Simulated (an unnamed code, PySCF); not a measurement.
Gas-phase reaction (SMILES): CS (CH4S) [methanethiol] -> [CH3] (CH3) + [SH] (HS); the C-S bond at the site shown breaks (other sites are not compared here).

Each molecule is optimised on its own at B3LYP-D3(BJ)/def2-TZVP (unnamed code). Cores are frozen in the correlated levels unless marked. UHF or UKS for open shells. Spin-orbit coupling is left out. No relativistic terms. CBS marks a two-point X^-3 extrapolation of the correlation energy; Hartree-Fock from the larger set. Thermal terms are rigid-rotor harmonic-oscillator values from B3LYP-D3(BJ) frequencies (PySCF) at 298.15 K and 1 atm. 1 Eh = 627.5095 kcal/mol.

```tsv
species	E, CCSD(T)/CBS(cc-pV(T+d)Z,cc-pV(Q+d)Z) (unnamed code) (Eh)	E, PBE0-D4/def2-TZVPD (unnamed code + dftd4) (Eh)	H - E (Eh)
CS (CH4S)	-438.22076	-438.53899	0.05042
[CH3] (CH3)	-39.77878	-39.79966	0.03371
[SH] (HS)	-398.31492	-398.61351	0.00936
```

### Question
Work out ΔE and ΔH at 298.15 K at the first level, then ΔH at the second.

### Answer

1. ΔE = [(-39.77878) + (-398.31492)] - [(-438.22076)] = 0.12706 Eh = 79.7 kcal/mol at CCSD(T)/CBS(cc-pV(T+d)Z,cc-pV(Q+d)Z).
2. The terms H - E add up to -0.00735 Eh, so ΔH = (0.12706 + (-0.00735))×627.5095 = 75.1 kcal/mol.
3. At PBE0-D4/def2-TZVPD the same steps give ΔE = 79.0 and ΔH = 74.3 kcal/mol, a shift of -0.8 from the first level.
4. Tabulated enthalpies of formation (CS (CH4S) -5.5 kcal/mol, G2/97 table; [CH3] (CH3) 35.0 kcal/mol, ATcT 1.112; [SH] (HS) 34.2 kcal/mol, G2/97 table) give ΔH = 74.7, so the errors are +0.4 and -0.4 kcal/mol; the tables hold anharmonic motion, scalar relativity, spin-orbit effects, which both levels lack, and core correlation, which the frozen-core level lacks. G2/97 and CRC values are older and not checked against later work.
